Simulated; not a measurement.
# C₂H₅ClNOP: one species, many methods

An exercise on one series of results from a longer session: the logs are not shown, and one member is left open.

Program: an electronic-structure code, Gaussian basis. Level of theory: functionals in def2-TZVPP, the program's frozen cores in correlated methods. These are calculated values, not measurements.

Levels to be run: LDA (SPW92), PBE-D4, revPBE-D4, BLYP-D4, r2SCAN-D4, B97M-V, PBE0-D4, B3LYP-D4, r2SCANh-D4, r2SCAN0-D4, HSE06-D4, BHLYP-D4, CAM-B3LYP-D4, LC-ωPBE, ωB97X-V, ωB97M-V, B2PLYP, PBE-QIDH; CCSD(T)/def2-SVP; CCSD(T)/def2-TZVPP; MP2/def2-QZVPP; extrapolation to the limit; RPA on PBE.

### Structure used throughout

The geometry comes from an earlier relaxation with PBE0-D4 in a triple-zeta def2 set; it is a stationary point, not always the lowest conformer.

SMILES `OP/N=C/CCl`, 11 atoms, charge 0, spin multiplicity 1.

Atoms are counted from 1 here; the program's logs count them from 0.

Bond lengths: O1–P2 1.626 Å, O1–H7 0.964 Å, P2–N3 1.729 Å, P2–H8 1.432 Å, N3–C4 1.261 Å, C4–C5 1.492 Å, C4–H9 1.100 Å, C5–Cl6 1.783 Å, C5–H10 1.092 Å, C5–H11 1.088 Å. Angles: P2–O1–H7 113.1°, O1–P2–N3 100.2°, O1–P2–H8 100.5°, N3–P2–H8 92.9°, P2–N3–C4 120.4°, N3–C4–C5 120.6°, N3–C4–H9 124.0°, C5–C4–H9 115.4°, C4–C5–Cl6 110.1°, C4–C5–H10 110.7°, C4–C5–H11 110.4°, Cl6–C5–H10 106.7°, Cl6–C5–H11 108.8°, H10–C5–H11 110.0°.

Geometry (Å):

```
O     1.1695   -2.8366   -0.2302
P     0.2025   -1.9637    0.7423
N     0.2865   -0.4260   -0.0446
C    -0.5912    0.4525    0.1759
C    -0.5131    1.7870   -0.4857
Cl   -2.0880    2.2044   -1.2089
H     1.9547   -2.3544   -0.5141
H     1.1340   -1.5763    1.7588
H    -1.4460    0.3102    0.8529
H    -0.2850    2.5672    0.2433
H     0.2416    1.7787   -1.2690
```

Set-up of the first run:

in.yaml reads:

```yaml
crystal:
  periodic: [false, false, false]
  atoms:
    - {symbol: O, position_ang: [1.169476, -2.836640, -0.230222]}
    - {symbol: P, position_ang: [0.202461, -1.963691, 0.742339]}
    - {symbol: N, position_ang: [0.286481, -0.426030, -0.044591]}
    - {symbol: C, position_ang: [-0.591216, 0.452460, 0.175904]}
    - {symbol: C, position_ang: [-0.513083, 1.787014, -0.485691]}
    - {symbol: Cl, position_ang: [-2.088028, 2.204391, -1.208881]}
    - {symbol: H, position_ang: [1.954707, -2.354433, -0.514145]}
    - {symbol: H, position_ang: [1.133972, -1.576339, 1.758825]}
    - {symbol: H, position_ang: [-1.446019, 0.310221, 0.852863]}
    - {symbol: H, position_ang: [-0.285047, 2.567183, 0.243310]}
    - {symbol: H, position_ang: [0.241597, 1.778665, -1.269012]}
basis:
  gaussian: {orbitals: def2-TZVPP}
hamiltonian: {xc: lda}
output: {orbitals: {seedname: orbitals}}
```

The run is started by

```console
$ dft run in.yaml --threads 4 --pin off --events-out ev --progress --plain --max-ram 10444MiB
```

Steps of the session up to this table: LDA; PBE-D4 (GGA); revPBE-D4 (GGA); BLYP-D4 (GGA); r2SCAN-D4 (meta-GGA); B97M-V (meta-GGA); PBE0-D4 (hybrid); B3LYP-D4 (hybrid); r2SCANh-D4 (hybrid); r2SCAN0-D4 (hybrid); HSE06-D4 (hybrid); BHLYP-D4 (hybrid); CAM-B3LYP-D4 (range-separated); LC-ωPBE (range-separated); ωB97X-V (range-separated); ωB97M-V (range-separated); B2PLYP (double hybrid); PBE-QIDH (double hybrid).

One of the session's tables, all rows but one given; the rest of the session is left out.

It belongs to the step «Orbital energies across the functionals». 

```
  functional  HOMO (eV)  gap (eV)
 LDA (SPW92)      -5.87      3.29
      PBE-D4      -5.75      3.41
   revPBE-D4      -5.69      3.45
     BLYP-D4      -5.64      3.45
   r2SCAN-D4      -5.97      3.79
      B97M-V      -6.07      4.00
     PBE0-D4      -6.92      5.63
    B3LYP-D4      -6.74      5.23
  r2SCANh-D4      -6.41      4.62
  r2SCAN0-D4      -7.07      5.87
    HSE06-D4          ?         ?
    BHLYP-D4      -8.04      7.94
CAM-B3LYP-D4      -8.26      8.17
     LC-ωPBE      -9.55     10.64
     ωB97X-V      -9.23     10.24
     ωB97M-V      -9.11     10.03
```

**Question.** Estimate the row for HSE06-D4.

The run gave: HOMO (eV): -6.53; gap (eV): 4.85. In the column «HOMO (eV)» it lies between B3LYP-D4 (-6.74) and r2SCANh-D4 (-6.41).

Time and hardware: 22 of the runs behind this (inputs of 11 atoms) took 1.3 s to 4.3 min of wall time each (median 5.2 s), on 4 threads of Arm Neoverse V2. Among them: BLYP-D4/def2-TZVPP single point, 2 s; LC-wPBE/def2-TZVPP single point, 2.7 s; CAM-B3LYP-D4/def2-TZVPP single point, 3.8 s; r2SCANh-D4/def2-TZVPP single point, 5.5 s; B97M-V/def2-TZVPP single point, 9.5 s; CCSD(T)/def2-TZVPP single point, 4.3 min. This isn't a like-for-like benchmark. The hosts were shared with other jobs. The program was a development build.
